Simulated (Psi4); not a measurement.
**triplet C4H10S: levels of theory compared**

Aim: a comparison of 3 runs (U-revPBE/6-31G*, UBLYP/6-31G*, UTPSS/6-31G*) of triplet C4H10S. 

The calculation is run with Psi4 1.11.

1 further run of the same task is left out (set aside as unsound or not needed).

**1. The system as given**

C4H10S has 15 atoms, charge 0, and is taken as a triplet. As SMILES of the parent species, `CCCCS`. The coordinates come from a PBE0-D4/def2-TZVP relaxation. This is one conformer, not always the lowest. That shape belongs to the parent species and isn't relaxed for this state.

Bond lengths: C1–C2 1.519 Å, C2–C3 1.521 Å, C3–C4 1.516 Å, C4–S5 1.811 Å, C1–H6 1.093 Å, C1–H7 1.092 Å, C1–H8 1.093 Å, C2–H9 1.096 Å, C2–H10 1.096 Å, C3–H11 1.096 Å, C3–H12 1.095 Å, C4–H13 1.094 Å, C4–H14 1.093 Å, S5–H15 1.343 Å. Some angles: C1–C2–C3 112.7°, C2–C3–C4 112.6°, C3–C4–S5 114.4°, C1–C2–H9 109.7°, C1–C2–H10 109.7°, C3–C2–H9 109.4°, C3–C2–H10 109.2°, C2–C1–H6 111.1°, C2–C1–H7 111.5°, C2–C1–H8 111.1°.

**2. A single-point energy at U-revPBE/6-31G(d) (spherical functions) (run 1)**

The input, c4h10s.dat:

```
memory 1600 mb

molecule {
  0 3
  C     -4.11487864     0.06519555     0.27590001
  C     -1.60645618     0.02929075    -1.11871787
  C      0.65044373     0.17517761     0.65592394
  C      3.15130729     0.12226528    -0.74020572
  S      5.90199263     0.42877886     1.27329746
  H     -4.26548981    -1.53237891     1.57754337
  H     -5.70942954    -0.03647171    -1.03046766
  H     -4.32218159     1.79429496     1.38800384
  H     -1.46982898    -1.69206077    -2.26294703
  H     -1.52859946     1.61174741    -2.45305348
  H      0.58109078    -1.40690110     1.99177134
  H      0.54707571     1.89747400     1.79750749
  H      3.28906832     1.72437509    -2.03882552
  H      3.33196510    -1.58869275    -1.88141133
  H      5.52215768    -1.68752543     2.62105013
  units au
  symmetry c1
  no_reorient
  no_com
}

set {
  reference uks
  puream true
  e_convergence 1e-09
  d_convergence 1e-08
  scf_type pk
  dft_radial_points 99
  dft_spherical_points 590
  maxiter 200
}

energy("revpbe/6-31G*")
```

The run is started by

```console
psi4 c4h10s.dat c4h10s.out -n 1
```

c4h10s.out:

```text
[...]
  Running in c1 symmetry.
[...]
  Nuclear repulsion =  223.871496178927600
[...]
  Multiplicity = 3
[...]
  Nalpha       = 26
  Nbeta        = 24
[...]
    Number of basis functions: 94
[...]
   @UKS iter   1:  -555.68759002142269    2.54073e-01   1.09201e-02 DIIS/ADIIS
[...]
   @UKS iter  15:  -556.29264825109863   -1.14824e-11   9.56641e-09 DIIS
[...]
   @S^2 Observed:                2.002299275E+00
[...]
    Orbital Energies [Eh]
    ---------------------
    Alpha Occupied:
       1A    -88.109704     2A     -9.910865     3A     -9.908753
       4A     -9.902453     5A     -9.889507     6A     -7.719290
       7A     -5.740596     8A     -5.730227     9A     -5.729096
      10A     -0.759725    11A     -0.711911    12A     -0.641774
      13A     -0.562469    14A     -0.529338    15A     -0.439065
      16A     -0.402829    17A     -0.394798    18A     -0.377230
      19A     -0.343574    20A     -0.338189    21A     -0.317816
      22A     -0.301145    23A     -0.290347    24A     -0.287721
      25A     -0.265461    26A     -0.017376
    Alpha Virtual:
[...]
  @UKS Final Energy:  -556.29264825109863
   => Energetics <=
    Nuclear Repulsion Energy =            223.8714961789276003
    One-Electron Energy =               -1204.9510524116333272
    Two-Electron Energy =                 475.8506949628541634
    DFT Exchange-Correlation Energy =     -51.0637869812470555
    Empirical Dispersion Energy =           0.0000000000000000
    VV10 Nonlocal Energy =                  0.0000000000000000
    Total Energy =                       -556.2926482510986261
[...]
 Multipole Moments:
 ------------------------------------------------------------------------------------
     Multipole            Electronic (a.u.)      Nuclear  (a.u.)        Total (a.u.)
 ------------------------------------------------------------------------------------
 L = 1.  Multiply by 2.5417464519 to convert [e a0] to [Debye]
 Dipole X            :        -79.5684823           78.8902075           -0.6782748
 Dipole Y            :         -8.5203615            8.2958977           -0.2244638
 Dipole Z            :        -14.7962535           14.5193327           -0.2769208
 Magnitude           :                                                    0.7662414
[...]
```

Wall time 65 s (1 thread of Intel Xeon Platinum 8375C at 2.90GHz (Ice Lake), shared host); peak memory 0.88 GiB.

**3. A single-point energy at UBLYP/6-31G(d) (spherical functions) (run 2)**

The input, calc.inp:

```
memory 1600 mb

molecule mol {
  0 3
  C
  C 1 1.51888
  C 2 1.521256 1 112.6762
  C 3 1.515915 2 112.55551 1 179.63728
  S 4 1.811179 3 114.40897 2 177.46323
  H 1 1.093389 2 111.10775 3 -59.93326
  H 1 1.092149 6 107.7189 2 122.43656
  H 1 1.093431 7 107.72111 6 -115.6861
  H 2 1.096174 1 109.65937 7 -58.08509
  H 2 1.096136 9 106.05318 3 117.66747
  H 3 1.096339 4 109.23005 5 -60.74878
  H 3 1.094796 11 106.15598 4 -117.55679
  H 4 1.093766 3 110.4918 12 -62.39471
  H 4 1.092513 13 106.8125 3 121.03909
  H 5 1.342844 4 96.74584 14 -63.17921
  units angstrom
  symmetry c1
}

set globals {
  reference            uks
  puream               true
  e_convergence        1e-09
  d_convergence        1e-08
  scf_type             pk
  dft_radial_points    99
  dft_spherical_points 590
  maxiter              200
}

e_tot, wfn = energy("blyp/6-31G*", return_wfn=True)
oeprop(wfn, "QUADRUPOLE", "WIBERG_LOWDIN_INDICES", "MAYER_INDICES", title="BLYP")
print_variables()
```

The run is started by

```console
psi4 calc.inp calc.out -n 1
```

calc.out:

```text
[...]
  Running in c1 symmetry.
[...]
  Nuclear repulsion =  223.871490979575896
[...]
  Multiplicity = 3
[...]
  Nalpha       = 26
  Nbeta        = 24
[...]
    Number of basis functions: 94
[...]
   @UKS iter   1:  -555.58962502748295    3.25411e-01   1.18025e-02 DIIS/ADIIS
[...]
   @UKS iter  16:  -556.29836495062762   -1.02318e-12   7.20005e-09 DIIS
[...]
   @S^2 Observed:                2.001931612E+00
[...]
    Orbital Energies [Eh]
    ---------------------
    Alpha Occupied:
       1A    -88.160577     2A     -9.924123     3A     -9.922458
       4A     -9.916490     5A     -9.904968     6A     -7.713789
       7A     -5.748581     8A     -5.738723     9A     -5.737653
      10A     -0.749519    11A     -0.702227    12A     -0.632942
      13A     -0.554584    14A     -0.522560    15A     -0.433319
      16A     -0.396407    17A     -0.388707    18A     -0.371213
      19A     -0.338388    20A     -0.332416    21A     -0.313205
      22A     -0.297152    23A     -0.285363    24A     -0.284696
      25A     -0.257135    26A     -0.012197
    Alpha Virtual:
[...]
  @UKS Final Energy:  -556.29836495062762
   => Energetics <=
    Nuclear Repulsion Energy =            223.8714909795758956
    One-Electron Energy =               -1204.9582477771846243
    Two-Electron Energy =                 475.8678132948747930
    DFT Exchange-Correlation Energy =     -51.0794214478937434
    Empirical Dispersion Energy =           0.0000000000000000
    VV10 Nonlocal Energy =                  0.0000000000000000
    Total Energy =                       -556.2983649506276151
[...]
 Multipole Moments:
 ------------------------------------------------------------------------------------
     Multipole            Electronic (a.u.)      Nuclear  (a.u.)        Total (a.u.)
 ------------------------------------------------------------------------------------
 L = 1.  Multiply by 2.5417464519 to convert [e a0] to [Debye]
 Dipole X            :         -0.9282273            1.1105644            0.1823371
 Dipole Y            :         -6.3128836            6.8726177            0.5597340
 Dipole Z            :          8.1736723           -8.6097508           -0.4360785
 Magnitude           :                                                    0.7326073
 L = 2.  Multiply by 1.3450342976 to convert [e a0^2] to [Debye ang]
 Quadrupole XX       :        -57.5926451           26.5269452          -31.0656999
 Quadrupole XY       :          1.5054135           -1.9318478           -0.4264343
[...]
```

Run time: 1.7 min. Hardware: 1 thread of Intel Xeon Platinum 8375C at 2.90GHz (Ice Lake), shared host; peak memory 0.87 GiB.

**4. A single-point energy at UTPSS/6-31G(d) (spherical functions) (run 3)**

The input, calc.inp:

```
memory 1.6 GB

molecule m {
  0 3
  C
  C 1 1.51888
  C 2 1.521256 1 112.6762
  C 3 1.515915 2 112.55551 1 179.63728
  S 4 1.811179 3 114.40897 2 177.46323
  H 1 1.093389 2 111.10775 3 -59.93326
  H 1 1.092149 6 107.7189 2 122.43656
  H 1 1.093431 7 107.72111 6 -115.6861
  H 2 1.096174 1 109.65937 7 -58.08509
  H 2 1.096136 9 106.05318 3 117.66747
  H 3 1.096339 4 109.23005 5 -60.74878
  H 3 1.094796 11 106.15598 4 -117.55679
  H 4 1.093766 3 110.4918 12 -62.39471
  H 4 1.092513 13 106.8125 3 121.03909
  H 5 1.342844 4 96.74584 14 -63.17921
  symmetry c1
}

set {
  basis 6-31G*
  reference uks
  puream true
  e_convergence 1e-09
  d_convergence 1e-08
  scf_type pk
  dft_radial_points 99
  dft_spherical_points 590
  maxiter 200
}

energy_value, wavefunction = energy('tpss', return_wfn=True)
oeprop(wavefunction, 'MAYER_INDICES', 'LOWDIN_CHARGES', 'WIBERG_LOWDIN_INDICES', title='TPSS')
print_variables()
```

The run is started by

```console
psi4 calc.inp calc.out -n 1
```

calc.out:

```text
[...]
  Running in c1 symmetry.
[...]
  Nuclear repulsion =  223.871490979575896
[...]
  Multiplicity = 3
[...]
  Nalpha       = 26
  Nbeta        = 24
[...]
    Number of basis functions: 94
[...]
   @UKS iter   1:  -555.90016024411682    1.79462e-01   1.06116e-02 DIIS/ADIIS
[...]
   @UKS iter  16:  -556.47144108647274   -5.68434e-12   7.90454e-09 DIIS
[...]
   @S^2 Observed:                2.003985114E+00
[...]
    Orbital Energies [Eh]
    ---------------------
    Alpha Occupied:
       1A    -88.404069     2A    -10.006034     3A    -10.003614
       4A     -9.997194     5A     -9.985966     6A     -7.780432
       7A     -5.766277     8A     -5.755641     9A     -5.754237
      10A     -0.775008    11A     -0.727093    12A     -0.656572
      13A     -0.577115    14A     -0.543752    15A     -0.449620
      16A     -0.411631    17A     -0.403115    18A     -0.385618
      19A     -0.352311    20A     -0.347079    21A     -0.327044
      22A     -0.308882    23A     -0.298432    24A     -0.296700
      25A     -0.272485    26A     -0.021109
    Alpha Virtual:
[...]
  @UKS Final Energy:  -556.47144108647274
   => Energetics <=
    Nuclear Repulsion Energy =            223.8714909795758956
    One-Electron Energy =               -1204.9170149138603847
    Two-Electron Energy =                 475.8377210806968378
    DFT Exchange-Correlation Energy =     -51.2636382328851568
    Empirical Dispersion Energy =           0.0000000000000000
    VV10 Nonlocal Energy =                  0.0000000000000000
    Total Energy =                       -556.4714410864727370
[...]
 Multipole Moments:
 ------------------------------------------------------------------------------------
     Multipole            Electronic (a.u.)      Nuclear  (a.u.)        Total (a.u.)
 ------------------------------------------------------------------------------------
 L = 1.  Multiply by 2.5417464519 to convert [e a0] to [Debye]
 Dipole X            :         -0.9317312            1.1105644            0.1788332
 Dipole Y            :         -6.2559184            6.8726177            0.6166993
 Dipole Z            :          8.1463948           -8.6097508           -0.4633560
 Magnitude           :                                                    0.7918321
[...]
```

It took 3.4 min on 1 thread of Intel Xeon Platinum 8375C at 2.90GHz (Ice Lake), shared host; peak memory 0.92 GiB.

**5. All runs side by side**

```
run                                  level  energy (Eh)  dipole moment (D)  HOMO energy (eV)   ⟨S²⟩  wall time
  1  U-revPBE/6-31G* (spherical functions)  -556.292648               1.95             -0.47  2.002       65 s
  2     UBLYP/6-31G* (spherical functions)  -556.298365               1.86             -0.33  2.002    1.7 min
  3     UTPSS/6-31G* (spherical functions)  -556.471441               2.01             -0.57  2.004    3.4 min
```

**6. Results**

| quantity | value |
| --- | --- |
| run 3: total energy | -556.47144 Eh |
| run 3: dipole moment | 2.01 D |
| run 3: HOMO energy (highest over α and β) | -0.57 eV |
| run 3: ⟨S²⟩ | 2.004 |

**Reading.** The dipole moment (its size) runs from 1.86 D (UBLYP/6-31G*) to 2.01 D (UTPSS/6-31G*). Totals of different functionals can't be ranked against each other. All runs together took 6.2 min, the longest 3.4 min.
